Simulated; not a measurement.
Wurtzite ZnSe (metastable phase) was calculated with LDA (PAW).

Numerical settings: plane-wave cutoff 520 eV, 12×12×6 k mesh (along the axes of the cell as run), Fermi–Dirac smearing 0.01 eV, scalar-relativistic PAW data made under PBE.

The cell is scaled about its equilibrium volume:

Shape and atoms are relaxed at each volume.

| V (Å³/atom) | P (GPa) | direct gap at Γ (eV) | c (Å) | a (Å) |
|---|---|---|---|---|
| 20.717 | 3.19 | 1.465 | 6.380 | 3.873 |
| 21.148 | 1.51 | 1.379 | 6.420 | 3.901 |
| 21.580 | 0.00 | 1.293 | 6.460 | 3.928 |
| 22.012 | -1.35 | 1.211 | 6.500 | 3.955 |
| 22.443 | -2.55 | 1.132 | 6.540 | 3.981 |

A straight line through the gaps at Γ against ln V gives a volume deformation potential dE_g(Γ)/d ln V of -4.2 eV: the gap at Γ widens under compression.

Spin–orbit coupling is not included.
